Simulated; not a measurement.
Two isomers of C3H7NO: A = `COC(C)=N`, B = `COCC=N`.

Program: an electronic-structure code. Geometries: PBE0-D4/def2-TZVP. ΔE: electronic, gas phase. CBS: MP2 limit from def2 TZ/QZ plus the TZ coupled-cluster correction, frozen cores. Functionals use def2-TZVPP. B3LYP here is the variant with VWN-RPA as its local correlation; programs differ in this. Each species was taken in one conformer, which may not be the lowest.

(1) Which is lower in electronic energy at CCSD(T)/CBS, and by how much? (An estimate is asked.)

(2) Give E(B) − E(A) in kJ/mol with CCSD(T)/def2-TZVPP, PBE0-D4, B3LYP, PBE-D4, ωB97M-V, B3LYP-D4, MP2/def2-TZVPP. (Best estimate.)

Largest T1 diagnostic: 0.013.

Answers

(1) Computed: A, by 91.3 kJ/mol.

(2) The calculation gave: CCSD(T)/def2-TZVPP 90.0, PBE0-D4 98.1, B3LYP 93.5, PBE-D4 97.3, ωB97M-V 95.1, B3LYP-D4 93.9, MP2/def2-TZVPP 96.8. None reverses the order clearly.

Wall times of runs on species here: CCSD(T)/def2-TZVPP single point (2 runs), 99 s to 2.8 min each. They ran on 4 threads of Arm Neoverse V1 or Intel Xeon Platinum 8259CL. Shared hosts; development build.
